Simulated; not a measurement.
1T (CdI2-type) TiSe₂ (undistorted form, which takes a superstructure on cooling)

These are r²SCAN (plane waves, PAW) values and carry that method's errors.

Cell: relaxed at this level.

```
Property                       Result
-------------------------  ----------
interlayer binding energy  6.1 meV/Å²
layer repeat distance         6.317 Å
gap between the layers        3.279 Å
```

Note: the cell comes from a level without a dispersion term, which matters for the spacing of layers, chains or molecules; the cell has widely spaced layers and the level no dispersion term, so their spacing and the moduli can rest on weak binding.

Static lattice: no zero-point or thermal effects.

The program is a first-principles code.
